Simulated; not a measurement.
Nudged elastic band run: BH8NSi

Input file:

```yaml
crystal:
  periodic: [false, false, false]
  atoms:
    - { symbol: B, position_ang: [0.139793, -0.297326, 0.014549] }
    - { symbol: H, position_ang: [0.396873, 0.692264, 0.678769] }
    - { symbol: H, position_ang: [1.110107, -0.752494, -0.57325] }
    - { symbol: H, position_ang: [-0.849692, -0.184015, -0.687321] }
    - { symbol: "N", position_ang: [-0.269229, -1.491207, 1.162747] }
    - { symbol: H, position_ang: [-0.718802, -2.248394, 0.669082] }
    - { symbol: Si, position_ang: [1.187425, -2.087467, 2.070043] }
    - { symbol: H, position_ang: [1.9412, -2.951351, 1.14061] }
    - { symbol: H, position_ang: [1.952193, -0.913019, 2.525576] }
    - { symbol: H, position_ang: [0.708922, -2.878471, 3.233206] }
    - { symbol: H, position_ang: [-0.973292, -1.103523, 1.772988] }
basis:
  gaussian: { orbitals: cc-pVDZ }
hamiltonian:
  xc: hf
neb:
  order_check: false
  images: 9
  f_tol: 0.5
  max_iterations: 60
  final_atoms:
    - { symbol: B, position_ang: [0.47011262, -0.96949499, -0.37140759] }
    - { symbol: H, position_ang: [-1.75887726, 1.75534195, 2.10349686] }
    - { symbol: H, position_ang: [1.44013751, -0.26122226, -0.33066396] }
    - { symbol: H, position_ang: [-0.39137598, -0.7792359, -1.18843985] }
    - { symbol: "N", position_ang: [0.34188079, -2.0272537, 0.54269326] }
    - { symbol: H, position_ang: [-0.49155558, -2.58123449, 0.45803184] }
    - { symbol: Si, position_ang: [1.45940566, -2.50352798, 1.82129557] }
    - { symbol: H, position_ang: [1.87872967, -3.91806764, 1.63513136] }
    - { symbol: H, position_ang: [2.63558683, -1.60674179, 1.76636734] }
    - { symbol: H, position_ang: [0.79927726, -2.4013791, 3.15021668] }
    - { symbol: H, position_ang: [-1.75782354, 1.07781288, 2.42027748] }
  initial_path:
    images:
      - { positions_ang: [[0.139793, -0.297326, 0.014549], [0.396873, 0.692264, 0.678769], [1.110107, -0.752494, -0.57325], [-0.849692, -0.184015, -0.687321], [-0.269229, -1.491207, 1.162747], [-0.718802, -2.248394, 0.669082], [1.187425, -2.087467, 2.070043], [1.9412, -2.951351, 1.14061], [1.952193, -0.913019, 2.525576], [0.708922, -2.878471, 3.233206], [-0.973292, -1.103523, 1.772988]] }
      - { positions_ang: [[0.0859998, -0.2465256, 0.01303845], [0.29584836, 0.54523801, 0.85238601], [1.06588195, -0.59218106, -0.57898407], [-0.91245267, -0.17442654, -0.66465225], [-0.19272704, -1.54956867, 1.04771226], [-0.64343743, -2.31564879, 0.54817534], [1.17666418, -2.09358828, 2.06742361], [1.8425414, -3.06959225, 1.33600908], [2.03628436, -1.00043401, 2.41553607], [0.64713535, -2.64894051, 3.23824662], [-0.77624027, -1.06933529, 1.73210788]] }
      - { positions_ang: [[0.03220661, -0.19572521, 0.0115279], [0.19482373, 0.39821202, 1.02600302], [1.02165689, -0.43186812, -0.58471814], [-0.97521333, -0.16483808, -0.6419835], [-0.11622509, -1.60793033, 0.93267752], [-0.56807285, -2.38290359, 0.42726868], [1.16590336, -2.09970957, 2.06480422], [1.7438828, -3.1878335, 1.53140815], [2.12037572, -1.08784902, 2.30549614], [0.5853487, -2.41941003, 3.24328724], [-0.57918853, -1.03514759, 1.69122776]] }
      - { positions_ang: [[-0.02158659, -0.14492481, 0.01001735], [0.09379909, 0.25118603, 1.19962003], [0.97743184, -0.27155517, -0.59045221], [-1.037974, -0.15524962, -0.61931475], [-0.03972313, -1.666292, 0.81764277], [-0.49270828, -2.45015838, 0.30636202], [1.15514254, -2.10583085, 2.06218483], [1.6452242, -3.30607475, 1.72680723], [2.20446708, -1.17526403, 2.19545621], [0.52356205, -2.18987954, 3.24832787], [-0.3821368, -1.00095988, 1.65034764]] }
      - { positions_ang: [[-0.07537979, -0.09412441, 0.0085068], [-0.00722554, 0.10416004, 1.37323704], [0.93320679, -0.11124223, -0.59618628], [-1.10073466, -0.14566116, -0.596646], [0.03677882, -1.72465366, 0.70260803], [-0.4173437, -2.51741317, 0.18545537], [1.14438173, -2.11195213, 2.05956544], [1.5465656, -3.424316, 1.92220631], [2.28855844, -1.26267904, 2.08541628], [0.4617754, -1.96034906, 3.25336849], [-0.18508507, -0.96677218, 1.60946752]] }
      - { positions_ang: [[-0.12917299, -0.04332401, 0.00699626], [-0.10825018, -0.04286595, 1.54685405], [0.88898173, 0.04907071, -0.60192035], [-1.16349533, -0.13607269, -0.57397725], [0.11328078, -1.78301533, 0.58757329], [-0.34197913, -2.58466796, 0.06454871], [1.13362091, -2.11807341, 2.05694605], [1.447907, -3.54255725, 2.11760539], [2.3726498, -1.35009405, 1.97537635], [0.39998875, -1.73081857, 3.25840911], [0.01196666, -0.93258447, 1.5685874]] }
      - { positions_ang: [[-0.00931587, -0.22855821, -0.06868451], [-0.43837559, 0.31677563, 1.65818261], [0.99921289, -0.01298788, -0.54766907], [-1.00907146, -0.26470533, -0.69686977], [0.15900078, -1.831863, 0.57859728], [-0.37189442, -2.58398127, 0.14324534], [1.19877786, -2.19516433, 2.00981595], [1.53407154, -3.61765933, 2.02111058], [2.4252372, -1.4014236, 1.93357455], [0.47984645, -1.86493068, 3.23677063], [-0.34199138, -0.530505, 1.73892542]] }
      - { positions_ang: [[0.11054126, -0.4137924, -0.14436528], [-0.76850101, 0.67641721, 1.76951118], [1.10944404, -0.07504648, -0.49341779], [-0.85464759, -0.39333797, -0.81976229], [0.20472078, -1.88071068, 0.56962128], [-0.40180971, -2.58329457, 0.22194196], [1.26393481, -2.27225524, 1.96268586], [1.62023607, -3.69276141, 1.92461578], [2.47782461, -1.45275315, 1.89177274], [0.55970415, -1.99904278, 3.21513214], [-0.69594942, -0.12842553, 1.90926343]] }
      - { positions_ang: [[0.23039838, -0.5990266, -0.22004605], [-1.09862643, 1.03605879, 1.88083974], [1.2196752, -0.13710507, -0.43916651], [-0.70022372, -0.52197062, -0.94265481], [0.25044079, -1.92955835, 0.56064527], [-0.431725, -2.58260788, 0.30063859], [1.32909176, -2.34934615, 1.91555576], [1.7064006, -3.76786348, 1.82812097], [2.53041201, -1.50408269, 1.84997094], [0.63956186, -2.13315489, 3.19349365], [-1.04990746, 0.27365394, 2.07960145]] }
      - { positions_ang: [[0.3502555, -0.78426079, -0.29572682], [-1.42875184, 1.39570037, 1.9921683], [1.32990635, -0.19916367, -0.38491524], [-0.54579985, -0.65060326, -1.06554733], [0.29616079, -1.97840603, 0.55166927], [-0.46164029, -2.58192118, 0.37933522], [1.39424871, -2.42643707, 1.86842567], [1.79256514, -3.84296556, 1.73162617], [2.58299942, -1.55541224, 1.80816914], [0.71941956, -2.26726699, 3.17185517], [-1.4038655, 0.67573341, 2.24993946]] }
      - { positions_ang: [[0.47011262, -0.96949499, -0.37140759], [-1.75887726, 1.75534195, 2.10349686], [1.44013751, -0.26122226, -0.33066396], [-0.39137598, -0.7792359, -1.18843985], [0.34188079, -2.0272537, 0.54269326], [-0.49155558, -2.58123449, 0.45803184], [1.45940566, -2.50352798, 1.82129557], [1.87872967, -3.91806764, 1.63513136], [2.63558683, -1.60674179, 1.76636734], [0.79927726, -2.4013791, 3.15021668], [-1.75782354, 1.07781288, 2.42027748]] }
```

Launched with:

```bash
$ dft run input.yaml --threads 1 --pin off --max-ram 2048MiB --backend cpu --events-out ev --progress --plain --runs-dir out
```

Output, in part (warnings, iteration lines, the closing report on the highest movable image, with atoms numbered from 0):

```
NEB end point (image 0): max|allowed force component| = 2.757e-2 eV/Å (the criterion of neb.relax_end_points is 1.000e-1)
NEB end point (image 10): max|allowed force component| = 1.269e-2 eV/Å (the criterion of neb.relax_end_points is 1.000e-1)
NEB iter   1: max|band force component| = 7.209e0 eV/Å  barrier→ = 5.6142 eV  barrier← = 5.9330 eV  Δτ_max = 0.2000 Å  (362 SCF iters)
NEB iter   2: max|band force component| = 3.867e0 eV/Å  barrier→ = 3.5192 eV  barrier← = 3.8380 eV  Δτ_max = 0.2000 Å  (272 SCF iters)
NEB iter   3: max|band force component| = 2.407e0 eV/Å  barrier→ = 2.8391 eV  barrier← = 3.1579 eV  Δτ_max = 0.2000 Å  (267 SCF iters)
NEB iter   4: max|band force component| = 3.076e0 eV/Å  barrier→ = 2.6833 eV  barrier← = 3.0021 eV  Δτ_max = 0.1008 Å  (267 SCF iters)
NEB iter   5: max|band force component| = 1.503e0 eV/Å  barrier→ = 2.0777 eV  barrier← = 2.3965 eV  Δτ_max = 0.1966 Å  (264 SCF iters)
NEB iter   6: max|band force component| = 7.692e-1 eV/Å  barrier→ = 2.1703 eV  barrier← = 2.4891 eV  Δτ_max = 0.1967 Å  (269 SCF iters)
NEB iter   7: max|band force component| = 5.651e-1 eV/Å  barrier→ = 2.2692 eV  barrier← = 2.5880 eV  Δτ_max = 0.1996 Å  (257 SCF iters)
NEB iter   8: max|band force component| = 1.540e0 eV/Å  barrier→ = 1.9774 eV  barrier← = 2.2962 eV  Δτ_max = 0.1002 Å  (250 SCF iters)
NEB iter   9: max|band force component| = 1.116e0 eV/Å  barrier→ = 1.6876 eV  barrier← = 2.0064 eV  Δτ_max = 0.0999 Å  (249 SCF iters)
NEB iter  10: max|band force component| = 1.427e0 eV/Å  barrier→ = 1.3503 eV  barrier← = 1.6691 eV  Δτ_max = 0.0501 Å  (261 SCF iters)
NEB iter  11: max|band force component| = 8.578e-1 eV/Å  barrier→ = 1.1545 eV  barrier← = 1.4733 eV  Δτ_max = 0.1000 Å  (260 SCF iters)
NEB iter  12: max|band force component| = 9.103e-1 eV/Å  barrier→ = 0.8958 eV  barrier← = 1.2146 eV  Δτ_max = 0.1000 Å  (243 SCF iters)
NEB iter  13: max|band force component| = 8.441e-1 eV/Å  barrier→ = 1.0704 eV  barrier← = 1.3892 eV  Δτ_max = 0.1938 Å  (255 SCF iters)
NEB iter  14: max|band force component| = 9.658e-1 eV/Å  barrier→ = 1.3978 eV  barrier← = 1.7166 eV  Δτ_max = 0.1002 Å  (250 SCF iters)
NEB iter  15: max|band force component| = 5.027e-1 eV/Å  barrier→ = 1.6232 eV  barrier← = 1.9420 eV  Δτ_max = 0.1002 Å  (241 SCF iters)
NEB iter  16: max|band force component| = 2.095e0 eV/Å  barrier→ = 1.6962 eV  barrier← = 2.0150 eV  CI = image 6  Δτ_max = 0.1003 Å  (231 SCF iters)
NEB iter  17: max|band force component| = 1.905e0 eV/Å  barrier→ = 1.7594 eV  barrier← = 2.0782 eV  CI = image 6  Δτ_max = 0.2000 Å  (238 SCF iters)
NEB iter  18: max|band force component| = 1.616e0 eV/Å  barrier→ = 1.8370 eV  barrier← = 2.1558 eV  CI = image 6  Δτ_max = 0.2000 Å  (263 SCF iters)
NEB iter  19: max|band force component| = 6.476e-1 eV/Å  barrier→ = 1.9447 eV  barrier← = 2.2635 eV  CI = image 6  Δτ_max = 0.0819 Å  (256 SCF iters)
NEB iter  20: max|band force component| = 3.624e-1 eV/Å  barrier→ = 1.9259 eV  barrier← = 2.2447 eV  CI = image 6  Δτ_max = 0.0000 Å  (537 SCF iters)
Total energy: -10140.42917113 eV, -372.6538986092 hartree
Atom 0 at    -0.035476    -0.253368     0.284432 Å, force    -0.128726     0.353515    -0.117968 eV/Å
Atom 1 at    -1.072070     0.177298     1.045985 Å, force    -0.069505    -0.061157     0.066310 eV/Å
Atom 2 at     0.885928     0.451656     0.603676 Å, force     0.025925    -0.064326     0.044505 eV/Å
Atom 3 at    -0.453193    -0.198087    -0.840646 Å, force     0.048372    -0.050784    -0.030008 eV/Å
Atom 4 at     0.002473    -1.741381     0.884224 Å, force    -0.056908    -0.124716     0.053780 eV/Å
Atom 5 at    -0.305959    -2.426556     0.215054 Å, force    -0.159651     0.087356     0.091797 eV/Å
Atom 6 at     1.344647    -2.249900     1.911758 Å, force     0.032783     0.133626     0.170374 eV/Å
Atom 7 at     1.122248    -3.639887     2.390461 Å, force    -0.055625     0.009728    -0.061040 eV/Å
Atom 8 at     2.640048    -2.189310     1.189115 Å, force     0.018746    -0.015557    -0.030424 eV/Å
Atom 9 at     1.383560    -1.319979     3.067886 Å, force     0.017678    -0.033259    -0.003086 eV/Å
Atom 10 at    -0.886708    -0.825491     1.255055 Å, force     0.326910    -0.234427    -0.184240 eV/Å
Dipole moment:    -0.114993    -0.403951     0.115801 e Å
```

It converged. The threshold of 0.5 eV/Å is loose, so the images may lie well off the minimum-energy path. The profile has 2 maxima (images 1, 6) with wells between them (image 3): this band takes more than one step, which may be the mechanism or a detour left from its start path. Neighbouring images differ by up to 2.0 eV, so the band resolves the path poorly. The order of the point at the top wasn't checked. The orbitals stay closed-shell, which can raise the energy where a bond breaks towards radicals; this wasn't checked here.

Final band (atoms are numbered from 1 in the order of the input):

```
image  path coordinate (Å)  energy (kcal/mol)  B1–H2 (Å)  N5–H11 (Å)  H2–H11 (Å)
    0                 0.00                0.0       1.22        1.01        2.51
    1                 1.10                0.9       1.22        1.01        2.55
    2                 2.20                0.8       1.22        1.01        2.62
    3                 3.31                0.0       1.22        1.01        2.64
    4                 4.41                0.0       1.22        1.01        2.49
    5                 5.51                1.2       1.22        1.01        2.29
    6                 6.61               44.4       1.36        1.33        1.04
    7                 7.85               -1.5       2.42        2.48        0.75
    8                 9.09               -6.6       3.30        3.44        0.75
    9                10.32               -7.2       3.84        3.40        0.75
   10                11.56               -7.4       4.30        4.19        0.75
```

Run time: 4.2 min on 1 thread of Arm Neoverse V1, with other jobs on the host, peak memory 0.16 GiB.
